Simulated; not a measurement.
A made-up structure of C₃HO (charge -1), closed shell:

```
5
angstrom
C 0.0098 1.4363 -0.2889
C 0.0479 0.1247 -0.0055
C 0.3630 -1.0487 0.3648
O 1.2925 2.0186 -0.3498
H -0.9750 1.6864 -0.7498
```

It is relaxed with PBE-D4/def2-SVPD and then PBE0-D4/def2-TZVPD. Atoms count as bonded within 1.22 times the sum of their covalent radii (H–H: 0.88 Å). The end point is not checked to be a true minimum.

Problem. Does its bonding change? (A judgement: the text doesn't fix the answer.)

Solution. Computed: No: no bond forms or breaks.

Where it ends: The first stage lowers the energy by 1.30 eV in 9 steps. It ends as C₃HO ([C][C][CH][O]), total charge -1:
C1  (0.160, 1.389, -0.362)
C2  (0.230, 0.046, 0.042)
C3  (0.149, -1.154, 0.376)
O4  (1.064, 2.218, -0.429)
H5  (-0.866, 1.718, -0.656)
(Å)

Labels in which every atom is bracketed show which atoms are joined, not bond orders.

For scale, one of the runs: PBE0-D4/def2-TZVPD relaxation, 160 basis functions, launched by `dft run in.yaml --threads 2 --pin off --events-out ev --progress --plain --max-ram 4352MiB`. Hardware: 2 CPU threads of an Arm Neoverse V1, shared host. Wall time about 22 s.
